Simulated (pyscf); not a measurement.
H₂O + H₂N–Hf(OH)(OH)–OH -> HO–Hf(OH)(OH)–OH + NH₃, a four-centre exchange (singlet surface; H–O, Hf–N broken, Hf–O, H–N formed). Optimised with ωB97X-D3(BJ)/def2-SVP in PySCF. Energies in kcal/mol from the separated reactants.

Small-basis levels: PySCF, no dispersion term, spherical d functions. GFN2-xTB: tblite. Cost: rough CPU time at the saddle relative to B3LYP/6-31G*+LANL2DZ, from one job on a shared machine.

```
level                   barrier  reaction energy        cost
----------------------  -------  ---------------  ----------
HF/6-31G*+LANL2DZ          -2.7            -19.4         0.1
MP2/6-31G*+LANL2DZ        -13.9            -20.7         0.2
SVWN5/6-31G*+LANL2DZ          …            -17.9         1.0
BP86/6-31G*+LANL2DZ           …            -17.8           1
B3LYP/6-31G*+LANL2DZ      -14.1            -18.9           1
B3LYP/def2-SVP            -13.3            -19.6           1
GFN2-xTB                  -24.5            -11.9           –
ωB97M-D3(BJ)/def2-TZVP        …            -17.0           –
```

### Question
What belongs in the gaps?

### Answer

- SVWN5/6-31G*+LANL2DZ, barrier: -30.8
- BP86/6-31G*+LANL2DZ, barrier: -17.1
- ωB97M-D3(BJ)/def2-TZVP, barrier: -8.1

Against the last row the barrier runs from -22.7 (SVWN5/6-31G*+LANL2DZ) to +5.4 kcal/mol (HF/6-31G*+LANL2DZ). ωB97M-D3(BJ)/def2-TZVP has limits of its own. On the reactant side the descent ends in an adduct with a Hf–O contact, 15.6 kcal/mol under the separated species and 5.3 kcal/mol under the saddle at ωB97X-D3(BJ)/def2-TZVP. On the product side the descent ends in an adduct with a Hf–N contact, 22.3 kcal/mol under the separated species and 28.3 kcal/mol under the saddle at ωB97X-D3(BJ)/def2-TZVP. At ωB97M-D3(BJ) the saddle lies under the separated reactants, which points to a path from their complex (located at ωB97X-D3(BJ) alone). What is counted as formed (Hf–O) is already present as a longer contact in the reactant adduct; forming that adduct is a step of its own. What is counted as broken (Hf–N) persists as a longer contact in the product adduct; parting that adduct is a step of its own. At ωB97X-D3(BJ)/def2-TZVP the barrier from the zero used here is -10.2 kcal/mol. This is the saddle that the search found; another between the same sides may lie lower. In the def2 sets elements past Kr carry core potentials, without spin-orbit coupling.
